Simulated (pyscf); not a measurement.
hydrogen chloride (HCl) + •H₂Si–Cl → Cl–SiH•–Cl + hydrogen (H₂) (four-centre exchange; doublet surface; Cl–H, H–Si broken, Cl–Si, H–H formed). Structures and frequencies: ωB97X-D3(BJ)/def2-SVP in PySCF. Energies in eV from the separated reactants.

| level | barrier | reaction energy |
|---|---|---|
| ωB97X-D3(BJ)/def2-TZVP | 1.26 | -0.92 |
| r²SCAN/def2-TZVP | 1.01 | -0.90 |
| B3LYP-D3(BJ)/def2-TZVP | 1.15 | -0.86 |
| M06-2X/def2-TZVP | ___ | -0.91 |
| ωB97M-D3(BJ)/def2-TZVP | ___ | ___ |
| HF/def2-TZVP | 2.18 | -0.64 |

Task: Complete the blanks.

Result: 
- M06-2X/def2-TZVP, barrier: 1.25
- ωB97M-D3(BJ)/def2-TZVP, barrier: 1.24
- ωB97M-D3(BJ)/def2-TZVP, reaction energy: -0.82

The functionals in the table span 0.24 eV in this barrier, from r²SCAN to ωB97X-D3(BJ)/def2-TZVP. The same reactants have a lower exit, to Cl–SiH₂–Cl + H• (barrier +0.45 eV at ωB97M-D3(BJ)/def2-TZVP, against +1.24 eV here). One saddle was located; it need not be the lowest between these sides.
